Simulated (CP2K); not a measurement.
**GFN1-xTB run of AlSiH5O (SMILES [OH][AlH][SiH3])**

What is the vertical singlet–triplet gap of AlSiH5O at GFN1-xTB? 

The calculation is run with CP2K 2026.2.

3 further runs of the same task are left out: 1 that didn't finish, 2 set aside as unsound or not needed.

## Step 1: Starting point

AlSiH5O: 8 atoms, total charge 0, spin state singlet. As SMILES, `[OH][AlH][SiH3]`. Geometry: a GFN2-xTB relaxation, a rough one for these elements and not checked as a minimum. This is one conformer, not always the lowest.

Bond lengths: O1–Al2 1.645 Å, Al2–Si3 2.418 Å, O1–H4 0.948 Å, Al2–H5 1.556 Å, Si3–H6 1.477 Å, Si3–H7 1.478 Å, Si3–H8 1.483 Å. Angles: O1–Al2–Si3 121.0°, O1–Al2–H5 113.5°, Si3–Al2–H5 125.5°, Al2–O1–H4 177.1°, Al2–Si3–H6 116.7°, Al2–Si3–H7 116.7°, Al2–Si3–H8 110.8°, H6–Si3–H7 103.3°, H6–Si3–H8 103.9°, H7–Si3–H8 103.8°.

## Step 2: Energy and forces at GFN1-xTB

The input, molecule.pdb:

```
HETATM    1 O    MOL A   1      -1.793   0.704  -1.049  1.00  0.00           O
HETATM    2 Al   MOL A   1      -0.276   0.952  -0.464  1.00  0.00          AL
HETATM    3 Si   MOL A   1       0.914  -0.807   0.692  1.00  0.00          SI
HETATM    4 H    MOL A   1      -2.667   0.606  -1.404  1.00  0.00           H
HETATM    5 H    MOL A   1       0.265   2.387  -0.728  1.00  0.00           H
HETATM    6 H    MOL A   1       1.375  -0.506   2.063  1.00  0.00           H
HETATM    7 H    MOL A   1       2.127  -1.333   0.032  1.00  0.00           H
HETATM    8 H    MOL A   1       0.054  -2.004   0.859  1.00  0.00           H
END
```

The input, molecule.inp:

```
&FORCE_EVAL
  METHOD QS
  &DFT
    CHARGE 0
    MULTIPLICITY 1
    &QS
      METHOD XTB
      EPS_DEFAULT 1.0E-10
      &XTB
        GFN_TYPE 1
        CHECK_ATOMIC_CHARGES F
      &END XTB
    &END QS
    &POISSON
      PERIODIC NONE
      POISSON_SOLVER ANALYTIC
    &END POISSON
    &SCF
      SCF_GUESS ATOMIC
      EPS_SCF 1.0E-07
      MAX_SCF 50
      &OT ON
        MINIMIZER DIIS
        PRECONDITIONER FULL_ALL
      &END OT
      &OUTER_SCF
        EPS_SCF 1.0E-07
        MAX_SCF 10
      &END OUTER_SCF
    &END SCF
    &PRINT
      &MOMENTS
        PERIODIC F
        REFERENCE COM
        MAX_MOMENT 1
      &END MOMENTS
      &MO_CUBES
        NLUMO 5
        NHOMO -1
        WRITE_CUBE F
      &END MO_CUBES
      &HIRSHFELD OFF
      &END HIRSHFELD
    &END PRINT
  &END DFT
  &SUBSYS
    &CELL
      ABC [angstrom] 14.8 14.4 13.5
      PERIODIC NONE
    &END CELL
    &TOPOLOGY
      COORD_FILE_NAME molecule.pdb
      COORD_FILE_FORMAT PDB
      CONN_FILE_FORMAT OFF
      &CENTER_COORDINATES
      &END CENTER_COORDINATES
    &END TOPOLOGY
  &END SUBSYS
  &PRINT
    &FORCES ON
    &END FORCES
  &END PRINT
&END FORCE_EVAL

&GLOBAL
  PROJECT molecule
  RUN_TYPE ENERGY_FORCE
  PRINT_LEVEL MEDIUM
&END GLOBAL
```

Command:

```bash
$ OMP_NUM_THREADS=1 cp2k.psmp -i molecule.inp > molecule.out 2>&1
```

Output:

```text
CP2K| version string:                                       CP2K version 2026.2
[...]
 GLOBAL| Method name                                                        CP2K
[...]
 GLOBAL| Run type                                                   ENERGY_FORCE
[...]
                             - Atoms:                                          8
[...]
                             - Spherical basis functions:                     32
[...]
 Number of electrons:                                                         18
[...]
     1 OT DIIS     0.15E+00    0.0     0.09325866       -10.4772087924 -1.05E+01
[...]
    17 OT DIIS     0.15E+00    0.0     0.00000006       -10.5862299746 -7.21E-13
  *** SCF run converged in    17 steps ***
[...]
 TB_DIPOLE| Moment [Debye]         -0.18100141      -0.44921163       0.06829395
 TB_DIPOLE| Derivative [a.u.]       0.00000000       0.00000000       0.00000000
[...]
 ENERGY| Total FORCE_EVAL ( QS ) energy [hartree]            -10.586229974626896
 FORCES| Atomic forces [hartree/bohr]
 FORCES|   Atom     x               y               z               |f|
 FORCES|      1 -1.63333289E-02 -4.53845549E-03 -5.68823951E-03   1.78810313E-02
 FORCES|      2  2.77577341E-02 -1.17106980E-03  1.27714721E-02   3.05773397E-02
 FORCES|      3 -9.44184287E-03  5.58583948E-03 -6.14137624E-03   1.25724501E-02
 FORCES|      4 -3.65095978E-03 -3.05170423E-04 -1.50628525E-03   3.96125379E-03
 FORCES|      5 -1.68757569E-03  5.25266930E-03 -2.63447906E-03   6.11383075E-03
 FORCES|      6  7.11721023E-04 -2.79304404E-03 -1.69771061E-03   3.34512528E-03
 FORCES|      7 -1.09919386E-03 -9.22872034E-04  3.09382024E-03   3.41051955E-03
 FORCES|      8  3.74344606E-03 -1.10789700E-03  1.80279838E-03   4.30010536E-03
 FORCES| Sum     1.24900090E-16  2.64545330E-17  7.37257477E-18
 FORCES| Total atomic force                                       1.27883657E-16
[...]
```

Wall time 1.1 s (1 thread of Intel Xeon 6975P-C (Granite Rapids), shared host); peak memory 0.19 GiB.

## Step 3: The triplet, same level

molecule.pdb is that of step 2.

The input, molecule.inp:

```
&GLOBAL
   PROJECT molecule
   RUN_TYPE ENERGY_FORCE
   PRINT_LEVEL MEDIUM
&END GLOBAL

&FORCE_EVAL
   METHOD Quickstep
   &DFT
      CHARGE 0
      MULTIPLICITY 3
      SPIN_POLARIZED T
      &QS
         METHOD XTB
         EPS_DEFAULT 1.0E-10
         &XTB
            GFN_TYPE 1
            CHECK_ATOMIC_CHARGES F
         &END XTB
      &END QS
      ! no periodic images
      &POISSON
         PERIODIC NONE
         POISSON_SOLVER ANALYTIC
      &END POISSON
      &SCF
         SCF_GUESS ATOMIC
         EPS_SCF 1.0E-07
         MAX_SCF 30
         &OT ON
            MINIMIZER DIIS
            PRECONDITIONER FULL_SINGLE_INVERSE
         &END OT
         &OUTER_SCF
            EPS_SCF 1.0E-07
            MAX_SCF 10
         &END OUTER_SCF
      &END SCF
      &PRINT
         &MOMENTS
            PERIODIC F
            REFERENCE COM
            MAX_MOMENT 1
         &END MOMENTS
         &MO_CUBES
            NLUMO 5
            NHOMO -1
            WRITE_CUBE F
         &END MO_CUBES
         &HIRSHFELD OFF
         &END HIRSHFELD
      &END PRINT
   &END DFT
   ! atoms, cell and kinds
   &SUBSYS
      &CELL
         ABC [angstrom] 14.8 14.4 13.5
         PERIODIC NONE
      &END CELL
      &TOPOLOGY
         COORD_FILE_NAME molecule.pdb
         COORD_FILE_FORMAT PDB
         CONN_FILE_FORMAT OFF
         &CENTER_COORDINATES
         &END CENTER_COORDINATES
      &END TOPOLOGY
   &END SUBSYS
   &PRINT
      &FORCES ON
      &END FORCES
   &END PRINT
&END FORCE_EVAL
```

Command:

```bash
$ OMP_NUM_THREADS=1 cp2k.psmp molecule.inp > molecule.out
```

Output:

```text
CP2K| version string:                                       CP2K version 2026.2
[...]
 GLOBAL| Method name                                                        CP2K
[...]
 GLOBAL| Run type                                                   ENERGY_FORCE
[...]
                             - Atoms:                                          8
[...]
                             - Spherical basis functions:                     32
[...]
 Number of electrons:                                                         10
[...]
     1 OT DIIS     0.80E-01    0.0     0.04603468       -10.3203560882 -1.03E+01
[...]
     7 OT DIIS     0.80E-01    0.0     0.00000009       -10.4126457855 -2.20E-12
  *** SCF run converged in     7 steps ***
[...]
 TB_DIPOLE| Moment [Debye]         -0.53706933       0.73383858      -0.42184904
 TB_DIPOLE| Derivative [a.u.]       0.00000000       0.00000000       0.00000000
[...]
 ENERGY| Total FORCE_EVAL ( QS ) energy [hartree]            -10.412645785469810
 FORCES| Atomic forces [hartree/bohr]
 FORCES|   Atom     x               y               z               |f|
 FORCES|      1 -1.49759915E-02 -6.11466692E-04 -1.15391152E-02   1.89157446E-02
 FORCES|      2  1.37990466E-02  5.21633748E-04  2.94266849E-02   3.25056237E-02
 FORCES|      3 -2.02087259E-02  2.19796407E-03 -1.40735475E-02   2.47242470E-02
 FORCES|      4 -3.17724991E-03 -3.01001719E-03 -1.55313708E-03   4.64406667E-03
 FORCES|      5  2.01053161E-03 -4.70362044E-03 -2.00592416E-03   5.49454405E-03
 FORCES|      6  9.05915239E-03  7.43698552E-03  9.13202661E-04   1.17563147E-02
 FORCES|      7  1.65522257E-02 -8.97809465E-03  5.01830239E-03   1.94875786E-02
 FORCES|      8 -3.05898906E-03  7.14661563E-03 -6.18646600E-03   9.93498317E-03
 FORCES| Sum    -6.93889390E-17  7.71951947E-17 -4.33680869E-18
 FORCES| Total atomic force                                       1.03888069E-16
[...]
```

It took 1.2 s on 1 thread of Intel Xeon 6975P-C (Granite Rapids), shared host; peak memory 0.2 GiB.

## Step 4: Summary of results

At GFN1-xTB:

| quantity | value |
| --- | --- |
| singlet: total energy | -10.58623 Eh |
| singlet: dipole moment (from atomic charges alone) | 0.49 D |
| singlet: HOMO energy | -10.86 eV |
| singlet: dispersion energy | -4.95 kJ/mol |
| singlet: largest force on an atom | 1.572 eV/Å |
| triplet: total energy | -10.41265 Eh |
| triplet: dipole moment (from atomic charges alone) | 1.00 D |
| triplet: HOMO energy (highest over α and β) | -5.63 eV |
| triplet: dispersion energy | -4.95 kJ/mol |
| triplet: largest force on an atom | 1.672 eV/Å |
| vertical energy of the triplet above the singlet | 4.723 eV |

The method runs without spin polarisation, so open shells lack the exchange term that lowers high spin: such gaps come out too high and can have the wrong sign. The largest force (singlet) is 1.57 eV/Å: the shape isn't a stationary point for this species at this level. At this shape the triplet lies 4.72 eV (456 kJ/mol) above the singlet. The dipole (singlet) comes from point charges on the atoms alone, without atomic dipoles, so it is partial. The dipole (triplet) comes from point charges on the atoms alone, without atomic dipoles, so it is partial.
